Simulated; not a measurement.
H2O, charge -2, singlet, at the geometry of the source list (a state made from the parent by changing its charge) (a gas-phase anion, which may not be bound at this level); HF/def2-SVP run with an electronic-structure code.

The input:
Input:
```yaml
crystal:
  periodic: [false, false, false]
  atoms:
    - {symbol: O, position_ang: [0.00700000, 0.37900000, -0.00000000]}
    - {symbol: H, position_ang: [-0.77590000, -0.17530000, -0.00000000]}
    - {symbol: H, position_ang: [0.76890000, -0.20370000, 0.00000000]}
basis:
  gaussian:
    orbitals: def2-SVP
hamiltonian:
  xc: hf
total_charge: -2
```

The log (banner, timings and long lists left out):

```
Functional definition: HF
235 factors; integrals over basis functions are off by at most 1.5e-3 eV
mean field evaluation 1: about -2043.1043 eV, gradient 6.1e1 eV
mean field evaluation 2: about -2043.1050 eV, gradient 6.1e1 eV
mean field evaluation 4: about -2049.8954 eV, gradient 1.7e0 eV
mean field evaluation 8: about -2049.9035 eV, gradient 5.4e-2 eV
a density is far from that of the atoms, so the factors are made again for it
254 factors; integrals over basis functions are off by at most 1.0e-3 eV
mean field evaluation 16: about -2049.9033 eV, gradient 9.2e-6 eV
mean field -2049.90331426 eV, -75.3325573246 hartree, gradient 1.2e-5 eV, S^2 0.000000; 0 other end points of the search recorded, 0 dependent functions left out
reference -2049.90331426 eV, -75.3325573246 hartree; 6, 6 occupied and 18, 18 virtual orbitals, 254 factors
Total energy: -2049.90331426 eV, -75.3325573246 hartree
```
